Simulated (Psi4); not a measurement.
# BH3 (SMILES [H]B([H])[H]): B3LYP/6-31G(d) (spherical functions)

What is the vertical electron affinity of BH3 at B3LYP/6-31G* (spherical functions)? 

Program for the calculation: Psi4 1.11.

### Step 1. The molecule

BH3: 4 atoms, total charge 0, spin state singlet. As SMILES, `[H]B([H])[H]`. Geometry: relaxed at GFN2-xTB.

Bond lengths: B1–H2 1.164 Å, B1–H3 1.165 Å, B1–H4 1.165 Å. Angles: H2–B1–H3 120.0°, H2–B1–H4 120.0°, H3–B1–H4 120.0°.

### Step 2. Energy and gradient at B3LYP/6-31G(d) (spherical functions)

bh3.dat

```
memory 1600 mb

molecule {
  0 1
  B
  H 1 R2
  H 1 R3 2 A3
  H 1 R4 2 A4 3 D4

  R2 = 1.164325
  R3 = 1.164506
  A3 = 119.99004
  R4 = 1.16484
  A4 = 119.99968
  D4 = -179.68184
  units angstrom
  symmetry c1
}

set {
  puream true
  e_convergence 1e-09
  d_convergence 1e-08
  scf_type pk
  dft_radial_points 99
  dft_spherical_points 590
}

e, wfn = gradient("b3lyp/6-31G*", return_wfn=True)
oeprop(wfn, "DIPOLE", "MULLIKEN_CHARGES", "MAYER_INDICES")
```

Command:

```bash
psi4 -i bh3.dat -o bh3.out -n 1
```

bh3.out (excerpt; [...] marks lines left out):

```text
[...]
  Running in c1 symmetry.
[...]
  Nuclear repulsion =    7.603081197506819
[...]
  Multiplicity = 1
[...]
  Nalpha       = 4
  Nbeta        = 4
[...]
    Number of basis functions: 20
[...]
   @RKS iter   1:   -26.57949123252900   -4.53404e-01   9.65781e-03 ADIIS/DIIS
[...]
   @RKS iter   7:   -26.61116427191364   -2.20979e-12   3.75782e-09 DIIS
[...]
    Orbital Energies [Eh]
    ---------------------
    Doubly Occupied:
       1A     -6.753206     2A     -0.517285     3A     -0.354456
       4A     -0.354429
[...]
  @RKS Final Energy:   -26.61116427191364
   => Energetics <=
    Nuclear Repulsion Energy =              7.6030811975068193
    One-Electron Energy =                 -49.4471642764626438
    Two-Electron Energy =                  19.4208804813597986
    DFT Exchange-Correlation Energy =      -4.1879616743176165
    Empirical Dispersion Energy =           0.0000000000000000
    VV10 Nonlocal Energy =                  0.0000000000000000
    Total Energy =                        -26.6111642719136441
[...]
  -Total Gradient:
     Atom            X                  Y                   Z
    ------   -----------------  -----------------  -----------------
       1        0.000381704345     0.000145337858     0.000171882902
       2       -0.000151533632     0.000010657681    -0.015422612749
       3       -0.000151480250    -0.013260028384     0.007674998961
       4       -0.000078689237     0.013103992649     0.007575660105
[...]
 Multipole Moments:
 ------------------------------------------------------------------------------------
     Multipole            Electronic (a.u.)      Nuclear  (a.u.)        Total (a.u.)
 ------------------------------------------------------------------------------------
 L = 1.  Multiply by 2.5417464519 to convert [e a0] to [Debye]
 Dipole X            :          0.0062471           -0.0045036            0.0017435
 Dipole Y            :          0.0002656           -0.0001413            0.0001243
 Dipole Z            :          0.0002782           -0.0001343            0.0001439
 Magnitude           :                                                    0.0017538
[...]
  Mulliken Charges: (a.u.)
   Center  Symbol    Alpha    Beta     Spin     Total
       1     B     2.50734  2.50734  0.00000 -0.01469
       2     H     0.49752  0.49752  0.00000  0.00495
       3     H     0.49755  0.49755  0.00000  0.00491
       4     H     0.49759  0.49759  0.00000  0.00482
   Total alpha =  4.00000, Total beta =  4.00000, Total charge = -0.00000
  Mayer Bond Indices:
[...]
```

It took 5.7 s on 1 thread of Intel Xeon Platinum 8375C at 2.90GHz (Ice Lake), shared host; peak memory 0.35 GiB.

### Step 3. The doublet anion: a single-point energy at UB3LYP/6-31G(d) (spherical functions)

bh3.xyz

```xyz
4
BH3
B      0.000060     0.000030    -0.001400
H      1.163870    -0.030320     0.015280
H     -0.555340     1.023410    -0.018650
H     -0.608600    -0.993120     0.004770
```

run.py

```python
import psi4

psi4.set_memory(1600000000)
psi4.set_num_threads(1)
psi4.set_output_file('bh3.out', False)

with open('bh3.xyz') as f:
    atoms = ''.join(f.readlines()[2:])
molecule = psi4.geometry('-1 2\n' + atoms + 'symmetry c1\nno_reorient\nno_com')

options = {'basis': '6-31G*', 'reference': 'uks', 'puream': True, 'e_convergence': 1e-09, 'd_convergence': 1e-08, 'scf_type': 'pk', 'dft_radial_points': 99, 'dft_spherical_points': 590, 'maxiter': 200}
psi4.set_options(options)

energy_value, wavefunction = psi4.energy('b3lyp', return_wfn=True)
psi4.oeprop(wavefunction, 'MAYER_INDICES', 'DIPOLE', 'WIBERG_LOWDIN_INDICES', title='B3LYP')
print(f'total energy {energy_value:.8f} hartree = {energy_value * 27.211386:.5f} eV')
for k, v in sorted(psi4.core.scalar_variables().items()):
    print(f'{k:45s} {v:18.10f}')
```

Command:

```bash
python run.py
```

bh3.out (excerpt; [...] marks lines left out):

```text
[...]
  Running in c1 symmetry.
[...]
  Nuclear repulsion =    7.603081907704702
[...]
  Multiplicity = 2
[...]
  Nalpha       = 5
  Nbeta        = 4
[...]
    Number of basis functions: 20
[...]
   @UKS iter   1:   -26.40861269799229   -2.82526e-01   2.26019e-02 ADIIS/DIIS
[...]
   @UKS iter   9:   -26.57145569265897   -2.56151e-12   5.52397e-09 DIIS
[...]
   @S^2 Observed:                7.533799566E-01
[...]
    Orbital Energies [Eh]
    ---------------------
    Alpha Occupied:
       1A     -6.394306     2A     -0.211934     3A     -0.046518
       4A     -0.046501     5A      0.149200
    Alpha Virtual:
       6A      0.433699     7A      0.448665     8A      0.448690
       9A      0.661319    10A      0.661389    11A      0.719442
      12A      0.740993    13A      1.225058    14A      1.232475
      15A      1.232609    16A      1.573253    17A      1.573280
      18A      1.917044    19A      2.111864    20A      2.112451
    Beta Occupied:
[...]
  @UKS Final Energy:   -26.57145569265897
   => Energetics <=
    Nuclear Repulsion Energy =              7.6030819077047020
    One-Electron Energy =                 -51.9740682702903385
    Two-Electron Energy =                  22.1941178135391546
    DFT Exchange-Correlation Energy =      -4.3945871436124779
    Empirical Dispersion Energy =           0.0000000000000000
    VV10 Nonlocal Energy =                  0.0000000000000000
    Total Energy =                        -26.5714556926589651
[...]
 Multipole Moments:
 ------------------------------------------------------------------------------------
     Multipole            Electronic (a.u.)      Nuclear  (a.u.)        Total (a.u.)
 ------------------------------------------------------------------------------------
 L = 1.  Multiply by 2.5417464519 to convert [e a0] to [Debye]
 Dipole X            :         -0.0002613            0.0004346            0.0001733
 Dipole Y            :         -0.0000364            0.0002268            0.0001904
 Dipole Z            :          0.0135029           -0.0105825            0.0029205
 Magnitude           :                                                    0.0029318
[...]
```

The script printed:

```text
Memory set to   1.490 GiB by Python driver.
  Threads set to 1 by Python driver.
total energy -26.57145569 hartree = -723.04614 eV
CURRENT ENERGY                                    -26.5714556927
CURRENT REFERENCE ENERGY                          -26.5714556927
DD SOLVATION ENERGY                                 0.0000000000
DFT FUNCTIONAL TOTAL ENERGY                       -26.5714556927
DFT TOTAL ENERGY                                  -26.5714556927
DFT VV10 ENERGY                                     0.0000000000
DFT XC ENERGY                                      -4.3945871436
GRID ELECTRONS ALPHA                                4.9999999881
GRID ELECTRONS BETA                                 3.9999999924
GRID ELECTRONS TOTAL                                8.9999999805
NUCLEAR REPULSION ENERGY                            7.6030819077
ONE-ELECTRON ENERGY                               -51.9740682703
PCM POLARIZATION ENERGY                             0.0000000000
PE ENERGY                                           0.0000000000
SCF ITERATION ENERGY                              -26.5714556927
SCF ITERATIONS                                      9.0000000000
SCF TOTAL ENERGY                                  -26.5714556927
TWO-ELECTRON ENERGY                                22.1941178135
XC GRID RADIAL POINTS                              99.0000000000
XC GRID SPHERICAL POINTS                          590.0000000000
XC GRID TOTAL POINTS                           224011.0000000000
```

It took 8.4 s on 1 thread of Intel Xeon Platinum 8375C at 2.90GHz (Ice Lake), shared host; peak memory 0.35 GiB.

### Step 4. Results

At B3LYP/6-31G* (spherical functions):

```
                                         quantity         value
                        singlet BH3: total energy  -26.61116 Eh
                       singlet BH3: dipole moment        0.00 D
                         singlet BH3: HOMO energy      -9.64 eV
                         singlet BH3: LUMO energy      -1.75 eV
                       singlet BH3: HOMO–LUMO gap       7.89 eV
            singlet BH3: largest force on an atom    0.793 eV/Å
                      doublet anion: total energy  -26.57146 Eh
doublet anion: HOMO energy (highest over α and β)       4.06 eV
 doublet anion: LUMO energy (lowest over α and β)       7.57 eV
                              doublet anion: ⟨S²⟩         0.753
vertical electron affinity (to the doublet anion)     -1.081 eV
```

The anion lies 1.08 eV (104 kJ/mol) above the neutral: the electron isn't bound at this level, and such a value depends on the basis. Without diffuse functions anions come out too high. The largest force (singlet BH3) is 0.79 eV/Å: the shape isn't a stationary point for this species at this level. The HOMO (doublet anion) lies at positive energy, 4.06 eV; only total energies tell whether the electron is bound.
